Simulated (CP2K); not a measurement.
# C2H4F2 (1,1-difluoroethane) at HF/STO-3G

Aim: the energy change on altering one bond length of C2H4F2 (1,1-difluoroethane) at HF/STO-3G, from 2 runs. 

The results are computed with CP2K 2026.2.

## (1) Starting point

The species is C2H4F2 (8 atoms), meant as a singlet with charge 0. SMILES: `CC(F)F`. The coordinates come from a PBE0-D4/def2-TZVP relaxation.

Bond lengths: C1–C2 1.497 Å, C2–F3 1.361 Å, C2–F4 1.361 Å, C1–H5 1.091 Å, C1–H6 1.091 Å, C1–H7 1.090 Å, C2–H8 1.095 Å. Some angles: C1–C2–F3 110.3°, C1–C2–F4 110.3°, F3–C2–F4 107.0°, C1–C2–H8 114.0°, F3–C2–H8 107.5°, F4–C2–H8 107.5°, C2–C1–H5 109.4°, C2–C1–H6 109.9°, C2–C1–H7 109.9°, H5–C1–H6 109.3°.

## (2) The energy at HF/STO-3G

The input, molecule.xyz:

```xyz
8

C      0.003300     0.777600     0.023300
C     -0.052000    -0.718200    -0.008200
F      0.925500    -1.243400     0.779100
F      0.168200    -1.172100    -1.271900
H      0.981400     1.111900    -0.325400
H     -0.157200     1.132800     1.041800
H     -0.771000     1.190600    -0.624000
H     -1.006100    -1.136400     0.329500
```

The input, molecule.inp:

```
&GLOBAL
 PROJECT molecule
 RUN_TYPE ENERGY
 PRINT_LEVEL MEDIUM
&END GLOBAL

&FORCE_EVAL
 METHOD QUICKSTEP
 &DFT
  BASIS_SET_FILE_NAME ./sto_3g.basis
  POTENTIAL_FILE_NAME POTENTIAL
  &QS
   METHOD GAPW
   EPS_DEFAULT 1.0E-10
  &END QS
  &MGRID
   CUTOFF 280
   REL_CUTOFF 50
   NGRIDS 4
  &END MGRID
  &POISSON
   PERIODIC NONE
   POISSON_SOLVER MULTIPOLE
  &END POISSON
  &SCF
   SCF_GUESS ATOMIC
   EPS_SCF 1.0E-07
   MAX_SCF 100
   ADDED_MOS 5
   &DIAGONALIZATION
    ALGORITHM STANDARD
   &END DIAGONALIZATION
   &MIXING
    METHOD DIRECT_P_MIXING
    ALPHA 0.4
   &END MIXING
  &END SCF
  &XC
   &XC_FUNCTIONAL NONE
   &END XC_FUNCTIONAL
   &HF
    FRACTION 1
    &SCREENING
     EPS_SCHWARZ 1.0E-10
    &END SCREENING
    &MEMORY
     MAX_MEMORY 1050
    &END MEMORY
   &END HF
  &END XC
  &PRINT
   &MOMENTS
    PERIODIC F
    REFERENCE COM
    MAX_MOMENT 1
   &END MOMENTS
   &MO ON
    ENERGIES T
    OCCUPATION_NUMBERS T
    NDIGITS 6
    &EACH
     QS_SCF 0
    &END EACH
    ADD_LAST NUMERIC
   &END MO
   &LOWDIN ON
   &END LOWDIN
   &HIRSHFELD OFF
   &END HIRSHFELD
  &END PRINT
 &END DFT
 &SUBSYS
  &CELL
   ABC 9 9.4 9.3
   PERIODIC NONE
  &END CELL
  &TOPOLOGY
   COORD_FILE_NAME molecule.xyz
   COORD_FILE_FORMAT XYZ
   &CENTER_COORDINATES
   &END CENTER_COORDINATES
  &END TOPOLOGY
  &KIND C
   BASIS_SET STO-3G
   POTENTIAL ALL
   LEBEDEV_GRID 194
   RADIAL_GRID 100
  &END KIND
  &KIND F
   BASIS_SET STO-3G
   POTENTIAL ALL
   LEBEDEV_GRID 194
   RADIAL_GRID 100
  &END KIND
  &KIND H
   BASIS_SET STO-3G
   POTENTIAL ALL
   LEBEDEV_GRID 194
   RADIAL_GRID 100
  &END KIND
 &END SUBSYS
&END FORCE_EVAL
```

On the command line:

```bash
$ OMP_NUM_THREADS=1 cp2k.psmp molecule.inp > molecule.out
```

The program printed:

```text
CP2K| version string:                                       CP2K version 2026.2
[...]
 GLOBAL| Method name                                                        CP2K
[...]
 GLOBAL| Run type                                                         ENERGY
[...]
 DFT| Spin restricted Kohn-Sham (RKS) calculation                            RKS
 DFT| Multiplicity                                                             1
[...]
 DFT| Charge                                                                   0
[...]
 QS| Method:                                                                GAPW
[...]
 QS| Density cutoff [a.u.]:                                                140.0
[...]
 QS| Relative density cutoff [a.u.]:                                        25.0
[...]
                             - Atoms:                                          8
[...]
                             - Spherical basis functions:                     24
[...]
 Number of electrons:                                                         34
[...]
     1 P_Mix/Diag. 0.40E+00    0.5     1.24801735      -272.6460438101 -2.73E+02
[...]
    16 DIIS/Diag.  0.82E-07    0.2     0.00000007      -273.2122724280 -7.39E-13
  *** SCF run converged in    16 steps ***
[...]
  Overlap energy of the core charge distribution:               0.00000350131780
  Self energy of the core charge distribution:               -272.99416844317636
  Core Hamiltonian energy:                                    -19.03917438775772
  Hartree energy:                                              72.62308683282049
  Exchange-correlation energy:                                  0.00000000000000
  Hartree-Fock Exchange energy:                               -32.33172082211465
[...]
                     Mulliken Population Analysis
 #  Atom  Element  Kind  Atomic population                           Net charge
       1     C        1          6.205881                             -0.205881
       2     C        1          5.754613                              0.245387
       3     F        2          9.165021                             -0.165021
       4     F        2          9.165003                             -0.165003
       5     H        3          0.920648                              0.079352
       6     H        3          0.923027                              0.076973
       7     H        3          0.922972                              0.077028
       8     H        3          0.942834                              0.057166
 # Total charge                             34.000000                 -0.000000
[...]
  Dipole moment [Debye]
    X= -0.9596379E+00 Y=  0.1082676E+01 Z=  0.3919218E+00  Total=      1.4988976
 ENERGY| Total FORCE_EVAL ( QS ) energy [hartree]           -273.212272427968344
[...]
```

Run time: 4.5 s. Hardware: 1 thread of Arm Neoverse V1, shared host; peak memory 0.44 GiB.

## (3) The distorted shape at the same level

The input, run.inp:

```
&GLOBAL
  PROJECT_NAME run
  RUN_TYPE ENERGY
  PRINT_LEVEL MEDIUM
&END GLOBAL
&FORCE_EVAL
  METHOD QUICKSTEP
  &DFT
    BASIS_SET_FILE_NAME ./sto_3g.basis
    POTENTIAL_FILE_NAME POTENTIAL
    CHARGE 0
    MULTIPLICITY 1
    &QS
      METHOD GAPW
      EPS_DEFAULT 1.0E-10
    &END QS
    &MGRID
      CUTOFF 280
      REL_CUTOFF 50
      NGRIDS 4
    &END MGRID
    &POISSON
      PERIODIC NONE
      POISSON_SOLVER MULTIPOLE
    &END POISSON
    &SCF
      SCF_GUESS ATOMIC
      EPS_SCF 1.0E-07
      MAX_SCF 150
      ADDED_MOS 5
      &DIAGONALIZATION
        ALGORITHM STANDARD
      &END DIAGONALIZATION
      &MIXING
        METHOD DIRECT_P_MIXING
        ALPHA 0.4
      &END MIXING
    &END SCF
    &XC
      &XC_FUNCTIONAL NONE
      &END XC_FUNCTIONAL
      &HF
        FRACTION 1
        &SCREENING
          EPS_SCHWARZ 1.0E-10
          SCREEN_ON_INITIAL_P F
        &END SCREENING
        &INTERACTION_POTENTIAL
          POTENTIAL_TYPE COULOMB
        &END INTERACTION_POTENTIAL
        &MEMORY
          MAX_MEMORY 1050
        &END MEMORY
      &END HF
    &END XC
    &PRINT
      &MOMENTS
        PERIODIC F
        REFERENCE COM
        MAX_MOMENT 1
      &END MOMENTS
      &MO ON
        ENERGIES T
        OCCUPATION_NUMBERS T
        NDIGITS 6
        &EACH
          QS_SCF 0
        &END EACH
        ADD_LAST NUMERIC
      &END MO
      &LOWDIN ON
      &END LOWDIN
      &HIRSHFELD OFF
      &END HIRSHFELD
    &END PRINT
  &END DFT
  &SUBSYS
    &CELL
      ABC [angstrom] 9.5 9.5 9.3
      PERIODIC NONE
    &END CELL
    &COORD
      C      0.480309     0.986682    -0.145536
      C      0.425009    -0.509118    -0.177036
      F      1.402509    -1.034318     0.610264
      F      0.645209    -0.963018    -1.440736
      H      1.458409     1.320982    -0.494236
      H      0.319809     1.341882     0.872964
      H     -0.293991     1.399682    -0.792836
      H     -1.006100    -1.136400     0.329500
    &END COORD
    &TOPOLOGY
      &CENTER_COORDINATES
      &END CENTER_COORDINATES
    &END TOPOLOGY
    &KIND C
      BASIS_SET STO-3G
      POTENTIAL ALL
      LEBEDEV_GRID 194
      RADIAL_GRID 100
    &END KIND
    &KIND F
      BASIS_SET STO-3G
      POTENTIAL ALL
      LEBEDEV_GRID 194
      RADIAL_GRID 100
    &END KIND
    &KIND H
      BASIS_SET STO-3G
      POTENTIAL ALL
      LEBEDEV_GRID 194
      RADIAL_GRID 100
    &END KIND
  &END SUBSYS
&END FORCE_EVAL
```

On the command line:

```bash
$ OMP_NUM_THREADS=1 cp2k.psmp -i run.inp > run.out 2>&1
```

The program printed:

```text
CP2K| version string:                                       CP2K version 2026.2
[...]
 GLOBAL| Method name                                                        CP2K
[...]
 GLOBAL| Run type                                                         ENERGY
[...]
 DFT| Spin restricted Kohn-Sham (RKS) calculation                            RKS
 DFT| Multiplicity                                                             1
[...]
 DFT| Charge                                                                   0
[...]
 QS| Method:                                                                GAPW
[...]
 QS| Density cutoff [a.u.]:                                                140.0
[...]
 QS| Relative density cutoff [a.u.]:                                        25.0
[...]
                             - Atoms:                                          8
[...]
                             - Spherical basis functions:                     24
[...]
 Number of electrons:                                                         34
[...]
     1 P_Mix/Diag. 0.40E+00    0.5     1.15275758      -272.3793006191 -2.72E+02
[...]
    16 DIIS/Diag.  0.70E-07    0.2     0.00000003      -273.1061543277 -6.82E-13
  *** SCF run converged in    16 steps ***
[...]
  Overlap energy of the core charge distribution:               0.00000273224927
  Self energy of the core charge distribution:               -272.99416844317636
  Core Hamiltonian energy:                                    -19.26372205861581
  Hartree energy:                                              72.83435136613939
  Exchange-correlation energy:                                  0.00000000000000
  Hartree-Fock Exchange energy:                               -32.18547951826910
[...]
                     Mulliken Population Analysis
 #  Atom  Element  Kind  Atomic population                           Net charge
       1     C        1          6.211702                             -0.211702
       2     C        1          5.699938                              0.300062
       3     F        2          9.153520                             -0.153520
       4     F        2          9.153535                             -0.153535
       5     H        3          0.917298                              0.082702
       6     H        3          0.917916                              0.082084
       7     H        3          0.917932                              0.082068
       8     H        3          1.028158                             -0.028158
 # Total charge                             34.000000                  0.000000
[...]
  Dipole moment [Debye]
    X= -0.5274967E+00 Y=  0.1250814E+01 Z=  0.2386987E+00  Total=      1.3783198
 ENERGY| Total FORCE_EVAL ( QS ) energy [hartree]           -273.106154327740512
[...]
```

Run time: 4.2 s. Hardware: 1 thread of Arm Neoverse V1, shared host; peak memory 0.44 GiB.

## (4) Results

At HF/STO-3G:

```
                                                         quantity          value
                                        first shape: total energy  -273.21227 Eh
                                       first shape: dipole moment         1.50 D
                                         first shape: HOMO energy      -10.76 eV
                                         first shape: LUMO energy       15.05 eV
                                       first shape: HOMO–LUMO gap       25.80 eV
                                    distorted shape: total energy  -273.10615 Eh
                                   distorted shape: dipole moment         1.38 D
                                     distorted shape: HOMO energy       -9.02 eV
                                     distorted shape: LUMO energy        8.23 eV
                                   distorted shape: HOMO–LUMO gap       17.26 eV
energy change with the C2–H8 bond stretched from 1.095 to 1.643 Å       2.888 eV
```

In words: With the C2–H8 bond stretched from 1.095 to 1.643 Å the energy rises by 2.89 eV (67 kcal/mol). The first shape isn't relaxed at this level, so the change isn't measured from a minimum. The minimal basis adds a large error of its own.
